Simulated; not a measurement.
Cubic perovskite KNbO₃ (cubic high-temperature phase), treated with HSE06 (PAW).

Settings: plane-wave cutoff 460 eV, 6×6×6 k mesh, Fermi–Dirac smearing 0.01 eV, no spin polarisation, scalar-relativistic PAW data made under PBE.

Energies at three volumes about the minimum:

```csv
V (Å³/atom),E − E_lowest (meV/atom)
12.278,6.11
12.592,0.00
12.795,1.45
```

**Question.** Fit a parabola by hand: where is the minimum, what lattice constant follows, and what is the bulk modulus?

**Answer.** Slopes: (0.00 − 6.11)/(12.592 − 12.278) = -19.459 and (1.45 − 0.00)/(12.795 − 12.592) = 7.143 meV/Å³. Curvature E″ = 2 × (7.143 − (-19.459))/(12.795 − 12.278) = 102.909 meV/Å⁶. From the middle of the first interval, the slope vanishes at V0 = 12.4350 − (-19.459)/102.909 = 12.624 Å³/atom. B = V0 E″ = 12.624 × 102.909 meV/Å³ × 0.1602 GPa per meV/Å³ = 208 GPa. With 5 atoms in the cube, a = (5 × 12.624)^(1/3) = 3.982 Å. The full Birch–Murnaghan fit to all volumes gives V0 = 12.620 Å³/atom and B0 = 202 GPa.

Note: the relaxation could not lower the start's symmetry, so the cell can be a saddle point above a distorted one.
